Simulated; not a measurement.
Input file:

```yaml
crystal:
  periodic: [false, false, false]
  atoms:
    - {symbol: O, position_ang: [0.000157, -0.000104, -0.041923]}
    - {symbol: H, position_ang: [0.941031, 0.014170, 0.225305]}
    - {symbol: H, position_ang: [-0.483545, 0.809421, 0.218000]}
    - {symbol: H, position_ang: [-0.459974, -0.821935, 0.222149]}
basis:
  gaussian: {orbitals: x2c-TZVPPall}
total_charge: 1
magnetization: {spin_polarized: false}
correlation: {method: ccsd, electrons: valence}
accuracy: high
output: {forces: true}
```

```sh
$ dft run in.yaml --threads 1 --pin off --events-out ev --progress --plain --max-ram 2393MiB
```

The program prints:

```
1235 factors; integrals over basis functions are off by at most 3.5e-9 eV
mean field evaluation 1: about -2073.1841 eV, gradient 6.3e1 eV
mean field evaluation 2: about -2073.1841 eV, gradient 6.3e1 eV
mean field evaluation 4: about -2078.7953 eV, gradient 1.7e0 eV
mean field evaluation 8: about -2078.8067 eV, gradient 5.3e-2 eV
mean field evaluation 16: about -2076.9702 eV, gradient 3.6e1 eV
mean field -2078.80670722 eV, -76.3947374247 hartree, gradient 2.3e-8 eV, S^2 0.000000; 0 other end points of the search recorded, 0 dependent functions left out
1 core orbitals not correlated: weight in the atoms' cores, before any rotation towards them, 1.000 or more for the frozen orbitals, at most 0.000 for the correlated occupied ones
reference -2078.80670722 eV, -76.3947374247 hartree; 4, 4 occupied and 68, 68 virtual orbitals, 1235 factors
second order -6.94894958 eV of doubles, -0.00000000 eV of singles
cycle   1  -7.04584389 eV  change   -9.7e-2 eV  update   3.5e-2
cycle   2  -7.16818541 eV  change   -1.2e-1 eV  update   9.6e-3
cycle   3  -7.18557034 eV  change   -1.7e-2 eV  update   3.3e-3
cycle   4  -7.18498920 eV  change    5.8e-4 eV  update   6.4e-4
cycle   5  -7.18535575 eV  change   -3.7e-4 eV  update   2.0e-4
cycle   6  -7.18539218 eV  change   -3.6e-5 eV  update   6.1e-5
cycle   7  -7.18538766 eV  change    4.5e-6 eV  update   1.9e-5
cycle   8  -7.18538394 eV  change    3.7e-6 eV  update   4.1e-6
cycle   9  -7.18538203 eV  change    1.9e-6 eV  update   8.2e-7
cycle  10  -7.18538209 eV  change   -6.3e-8 eV  update   1.3e-7
cycle  11  -7.18538215 eV  change   -5.4e-8 eV  update   3.8e-8
cycle  12  -7.18538212 eV  change    3.0e-8 eV  update   1.6e-8
cycle  13  -7.18538213 eV  change   -8.8e-9 eV  update   1.0e-8
cycle  14  -7.18538221 eV  change   -8.4e-8 eV  update   7.5e-8
cycle  15  -7.18538220 eV  change    7.5e-9 eV  update   1.6e-8
cycle  16  -7.18538220 eV  change  -5.0e-10 eV  update   4.5e-9
cycle  17  -7.18538220 eV  change   8.1e-10 eV  update   1.0e-9
cycle  18  -7.18538220 eV  change   6.7e-10 eV  update  2.7e-10
the calculation of the forces begins
Total energy: -2085.99208942 eV, -76.6587953501 hartree
Relativity: scalar
Atom 0 at     0.000157    -0.000104    -0.041923 Å, force     0.000017    -0.000032    -0.012585 eV/Å
Atom 1 at     0.941031     0.014170     0.225305 Å, force    -0.222156    -0.003201     0.003378 eV/Å
Atom 2 at    -0.483545     0.809421     0.218000 Å, force     0.113849    -0.190783     0.005093 eV/Å
Atom 3 at    -0.459974    -0.821935     0.222149 Å, force     0.108289     0.194016     0.004114 eV/Å
Dipole moment:    -0.001089     0.000725     0.291207 e Å
```

Forces (eV/Å):
```
O    0.000  0.000 -0.013
H   -0.222 -0.003  0.003
H    0.114 -0.191  0.005
H    0.108  0.194  0.004
```

Ran on 1 thread of Arm Neoverse V1, shared host: 9 s wall, 0.36 GiB peak host memory.
